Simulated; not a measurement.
in.yaml

```yaml
crystal:
  periodic: [false, false, false]
  atoms:
    - {symbol: Ga, position_ang: [0.000000, -0.024396, 0.003789]}
    - {symbol: H, position_ang: [0.000000, 0.920905, -1.648973]}
    - {symbol: H, position_ang: [0.000000, 0.766678, 1.386901]}
basis:
  gaussian: {orbitals: aug-cc-pVDZ}
magnetization: {spin_polarized: false, initial_magnetization: 1}
hamiltonian: {xc: {name: r2SCAN}}
correlation: {method: mp2, frozen_orbitals: {Ga: 0}}
```

```sh
$ dft run in.yaml --threads 1 --pin off --events-out ev --progress --plain --max-ram 2393MiB
```

One thing in this input was set wrong on purpose, beside settings that are merely unusual. What is the gravest fault, and what does the program do?

Wrong frozen-orbital counts. How the run ends: refused.
```
Error: "frozen_orbitals" has no count for H
```

The MP2/aug-cc-pVDZ run behind this (3 atoms in its input) lasted 0.15 s of wall time on one thread of AMD EPYC 9R45. The host was shared, so the time is rough. The program was a development build.
